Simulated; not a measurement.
## fcc Ni

Method: PBE (PAW).

Run with plane-wave cutoff 500 eV, 16×22×1 k mesh (along the axes of the cell as run), Fermi–Dirac smearing 0.1 eV, scalar-relativistic PAW data made under PBE.

Cell: relaxed at this level.

```
Quantity                             Result
--------------------------------  ---------
surface energy of the (110) face  2.31 J/m²
work function of the (110) face     4.53 eV
```

The slab of 12 atoms is relaxed and unreconstructed.

Cost on a shared machine: around 70 core-minutes (rough).

The program is a quantum-chemistry and plane-wave code.
